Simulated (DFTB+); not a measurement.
# C3H4S (2-propyne-1-thiol) at DFTB2-D4

Aim: the vertical singlet–triplet gap of C3H4S (2-propyne-1-thiol) at DFTB2-D4, from 2 runs. 

Program for the calculation: DFTB+ 25.1.

12 further runs of the same task are left out: 12 set aside as unsound or not needed.

### Step 1. Starting point

C3H4S has 8 atoms, charge 0, and is taken as a singlet. As SMILES, `C#CCS`. The shape is that of a PBE0-D4/def2-TZVP optimisation. This is one conformer, not always the lowest.

Bond lengths: C1–C2 1.199 Å, C2–C3 1.446 Å, C3–S4 1.827 Å, C1–H5 1.064 Å, C3–H6 1.092 Å, C3–H7 1.092 Å, S4–H8 1.343 Å. Angles: C1–C2–C3 179.2°, C2–C3–S4 109.4°, C2–C1–H5 179.7°, C2–C3–H6 109.9°, C2–C3–H7 109.9°, S4–C3–H6 109.4°, S4–C3–H7 109.4°, C3–S4–H8 95.6°, H6–C3–H7 108.7°.

### Step 2. Energy and gradient at DFTB2-D4

start.gen

```
8 C
C S H
   1  1     -0.859900      1.547100     -1.104700
   2  1     -0.247200      0.762300     -0.436200
   3  1      0.478700     -0.197400      0.365700
   4  2     -0.393800     -1.802400      0.327200
   5  3     -1.400000      2.247300     -1.696800
   6  3      0.546200      0.154500      1.397100
   7  3      1.488900     -0.323700     -0.028600
   8  3      0.479300     -2.444900      1.120400
```

dftb_in.hsd

```
# DFTB2 energy and gradient
Geometry = GenFormat {
  <<< "start.gen"
}

Hamiltonian = DFTB {
  SCC = Yes
  SlaterKosterFiles = Type2FileNames {
    Prefix = "slakos/"
    Separator = ""
    Suffix = ".spl"
    LowerCaseTypeName = Yes
  }
  MaxAngularMomentum = {
    C = "p"
    S = "d"
    H = "s"
  }
  SCCTolerance = 1e-08
  MaxSCCIterations = 300
  Filling = Fermi {
    Temperature [K] = 300
  }
  SpinPolarisation = Colinear {
    UnpairedElectrons = 0
  }
  SpinConstants = {
    ShellResolvedSpin = No
    C = -0.023
    S = -0.016
    H = -0.072
  }
  Dispersion = DftD4 {
    s6 = 1.0
    s8 = 1.2916225
    s9 = 0.0
    a1 = 0.5965326
    a2 = 4.8778602
  }
}

Analysis = {
  PrintForces = Yes
}

Options = {
  WriteResultsTag = Yes
}

InputVersion = 25.1
```

On the command line:

```bash
$ dftb+ > output.log
```

The log of the run:

```text
|  DFTB+ development version (commit: a23bfb2)

Reading input file 'dftb_in.hsd'
Parser version: 14

--------------------------------------------------------------------------------
Reading SK-files:
./slakos/cc.spl
./slakos/cs.spl
./slakos/ch.spl
./slakos/ss.spl
./slakos/sh.spl
./slakos/hh.spl
Done.

Processed input in HSD format written to 'dftb_pin.hsd'

[... 44 lines left out ...]
--------------------------------------------------------------------------------

***  Geometry step: 0

 iSCC Total electronic   Diff electronic      SCC error
    1   -0.92774860E+01    0.00000000E+00    0.52356240E+00
    2   -0.92812023E+01   -0.92774860E+01    0.11763091E+00
    3   -0.92842553E+01   -0.37163203E-02    0.73626315E-01
[... 8 lines of this table left out ...]
   12   -0.92861915E+01   -0.10000889E-11    0.28761893E-08

Total Energy:                       -9.0041607042 H         -245.0157 eV
Extrapolated to 0K:                 -9.0041607042 H         -245.0157 eV
Total Mermin free energy:           -9.0041607042 H         -245.0157 eV
Force related energy:               -9.0041607042 H         -245.0157 eV

--------------------------------------------------------------------------------
--------------------------------------------------------------------------------
--------------------------------------------------------------------------------
Missing                                +       0.01 (100.0%)       0.01 (100.0%)
Total                                  =       0.01 (100.0%)       0.01 (100.0%)
--------------------------------------------------------------------------------
```

detailed.out:

```text
Fermi distribution function

Calculation with static geometry

********************************************************************************
 iSCC Total electronic   Diff electronic      SCC error
   12   -0.92861915E+01   -0.10000889E-11    0.28761893E-08
********************************************************************************

 Total charge:     0.00000000

 Atomic gross charges (e)
 Atom           Charge
    1      -0.22408256
    2      -0.02971470
    3       0.01425834
    4      -0.18455560
    5       0.16657921
    6       0.06874884
    7       0.06877544
    8       0.11999104

Nr. of electrons (up):     11.00000000
Atom populations (up)
 Atom       Population
    1       2.11204128
    2       2.01485735
    3       1.99287083
    4       3.09227780
    5       0.41671040
    6       0.46562558
    7       0.46561228
    8       0.44000448

[... 102 lines left out ...]
Band energy:                        -4.4924638157 H         -122.2462 eV
[... 7 lines left out ...]
Band energy:                        -4.4924638157 H         -122.2462 eV
[... 5 lines left out ...]
Energy H0:                          -9.2943511623 H         -252.9122 eV
Energy SCC:                          0.0081597098 H            0.2220 eV
Energy SPIN:                         0.0000000000 H            0.0000 eV
Total Electronic energy:            -9.2861914525 H         -252.6901 eV
Repulsive energy:                    0.2843312190 H            7.7370 eV
Dispersion energy:                  -0.0023004707 H           -0.0626 eV
Total energy:                       -9.0041607042 H         -245.0157 eV
Extrapolated to 0:                  -9.0041607042 H         -245.0157 eV
Total Mermin free energy:           -9.0041607042 H         -245.0157 eV
Force related energy:               -9.0041607042 H         -245.0157 eV

Non-constrained calculation

SCC converged

Total Forces
    1     -0.004920210935      0.006691351263     -0.005498570183
    2      0.003794171444     -0.004765598780      0.004104348879
    3     -0.006134544698     -0.002984929311     -0.002976904146
[... 4 lines of this table left out ...]
    8      0.002819915097     -0.006213799444      0.003950423267

Maximal derivative component:        0.986288E-02 au

Dipole moment:    0.46069387    0.05639929    0.28572964 au
Dipole moment:    1.17096711    0.14335270    0.72625237 Debye
```

Run time: 0.06 s. Hardware: 1 thread of Intel Xeon 6975P-C (Granite Rapids), shared host.

### Step 3. The triplet at the same level

geo.xyz

```xyz
8

C     -0.859900     1.547100    -1.104700
C     -0.247200     0.762300    -0.436200
C      0.478700    -0.197400     0.365700
S     -0.393800    -1.802400     0.327200
H     -1.400000     2.247300    -1.696800
H      0.546200     0.154500     1.397100
H      1.488900    -0.323700    -0.028600
H      0.479300    -2.444900     1.120400
```

dftb_in.hsd

```
Geometry = xyzFormat {
  <<< "geo.xyz"
}
Hamiltonian = DFTB {
  SCC = Yes
  SlaterKosterFiles = Type2FileNames {
    Prefix = "slakos/"
    Separator = ""
    Suffix = ".spl"
    LowerCaseTypeName = Yes
  }
  MaxAngularMomentum {
    C = "p"
    S = "d"
    H = "s"
  }
  Charge = 0
  SCCTolerance = 1e-08
  MaxSCCIterations = 300
  Filling = Fermi {
    Temperature [Kelvin] = 300
  }
  SpinPolarisation = Colinear {
    UnpairedElectrons = 2
  }
  SpinConstants {
    ShellResolvedSpin = No
    C = -0.023
    S = -0.016
    H = -0.072
  }
  Dispersion = DftD4 {
    s6 = 1.0
    s8 = 1.2916225
    s9 = 0.0
    a1 = 0.5965326
    a2 = 4.8778602
  }
}
Analysis {
  PrintForces = Yes
}
Options {
  WriteResultsTag = Yes
}
ParserOptions {
  ParserVersion = 14
}
```

On the command line:

```bash
$ dftb+ > run.log
```

The log of the run:

```text
|  DFTB+ development version (commit: a23bfb2)

Reading input file 'dftb_in.hsd'
Parser version: 14

--------------------------------------------------------------------------------
Reading SK-files:
./slakos/cc.spl
./slakos/cs.spl
./slakos/ch.spl
./slakos/ss.spl
./slakos/sh.spl
./slakos/hh.spl
Done.

Processed input in HSD format written to 'dftb_pin.hsd'

[... 44 lines left out ...]
--------------------------------------------------------------------------------

***  Geometry step: 0

 iSCC Total electronic   Diff electronic      SCC error
    1   -0.91279319E+01    0.00000000E+00    0.59412934E+00
    2   -0.91343634E+01   -0.91279319E+01    0.22722194E+00
    3   -0.91377746E+01   -0.64314670E-02    0.15701705E+00
[... 14 lines of this table left out ...]
   18   -0.91400486E+01   -0.19539925E-13    0.49502038E-08

Total Energy:                       -8.8580178323 H         -241.0389 eV
Extrapolated to 0K:                 -8.8580178323 H         -241.0389 eV
Total Mermin free energy:           -8.8580178323 H         -241.0389 eV
Force related energy:               -8.8580178323 H         -241.0389 eV

--------------------------------------------------------------------------------
--------------------------------------------------------------------------------
--------------------------------------------------------------------------------
Missing                                +       0.01 (100.0%)       0.01 (100.0%)
Total                                  =       0.01 (100.0%)       0.01 (100.0%)
--------------------------------------------------------------------------------
```

detailed.out:

```text
Fermi distribution function

Calculation with static geometry

********************************************************************************
 iSCC Total electronic   Diff electronic      SCC error
   18   -0.91400486E+01   -0.19539925E-13    0.49502038E-08
********************************************************************************

 Total charge:     0.00000000

 Atomic gross charges (e)
 Atom           Charge
    1      -0.23449250
    2      -0.02480890
    3      -0.07197769
    4      -0.09627411
    5       0.16446784
    6       0.08830426
    7       0.08833215
    8       0.08644895

Nr. of electrons (up):     12.00000000
Atom populations (up)
 Atom       Population
    1       2.12479793
    2       2.01065609
    3       2.09214563
    4       3.97380534
    5       0.41737066
    6       0.46825231
    7       0.46823654
    8       0.44473550

[... 102 lines left out ...]
Band energy:                        -4.6615013348 H         -126.8459 eV
[... 7 lines left out ...]
Band energy:                        -4.1705286198 H         -113.4859 eV
[... 5 lines left out ...]
Energy H0:                          -9.1195300743 H         -248.1550 eV
Energy SCC:                          0.0071141047 H            0.1936 eV
Energy SPIN:                        -0.0276326109 H           -0.7519 eV
Total Electronic energy:            -9.1400485806 H         -248.7134 eV
Repulsive energy:                    0.2843312190 H            7.7370 eV
Dispersion energy:                  -0.0023004707 H           -0.0626 eV
Total energy:                       -8.8580178323 H         -241.0389 eV
Extrapolated to 0:                  -8.8580178323 H         -241.0389 eV
Total Mermin free energy:           -8.8580178323 H         -241.0389 eV
Force related energy:               -8.8580178323 H         -241.0389 eV

Non-constrained calculation

SCC converged

Total Forces
    1     -0.007561651787      0.008629978576     -0.007895803300
    2      0.010418943577     -0.006181518393      0.008959480747
    3      0.013183698658      0.025336739466      0.000296823305
[... 4 lines of this table left out ...]
    8      0.020487979751      0.001708348487      0.012978819924

Maximal derivative component:        0.494361E-01 au

Dipole moment:    0.38202590   -0.09573896    0.28473319 au
Dipole moment:    0.97101307   -0.24334418    0.72371963 Debye
```

Wall time 0.06 s (1 thread of Intel Xeon 6975P-C (Granite Rapids), shared host).

### Step 4. What came out

At DFTB2-D4:

```
                                        quantity         value
                           singlet: total energy   -9.00416 Eh
                          singlet: dipole moment        1.39 D
                            singlet: HOMO energy      -6.18 eV
                            singlet: LUMO energy      -1.54 eV
                          singlet: HOMO–LUMO gap       4.63 eV
                      singlet: dispersion energy  -6.04 kJ/mol
               singlet: largest force on an atom    0.517 eV/Å
                           triplet: total energy   -8.85802 Eh
                          triplet: dipole moment        1.24 D
  triplet: HOMO energy (as the program lists it)      -2.32 eV
  triplet: LUMO energy (as the program lists it)      -0.95 eV
                      triplet: dispersion energy  -6.04 kJ/mol
               triplet: largest force on an atom    3.431 eV/Å
vertical energy of the triplet above the singlet      3.977 eV
```

What this shows: At this shape the triplet lies 3.98 eV (384 kJ/mol) above the singlet. The largest force (singlet) is 0.52 eV/Å: the shape isn't a stationary point for this species at this level. The dipole (singlet) comes from point charges on the atoms alone, without atomic dipoles, so it is partial. The dipole (triplet) comes from point charges on the atoms alone, without atomic dipoles, so it is partial.
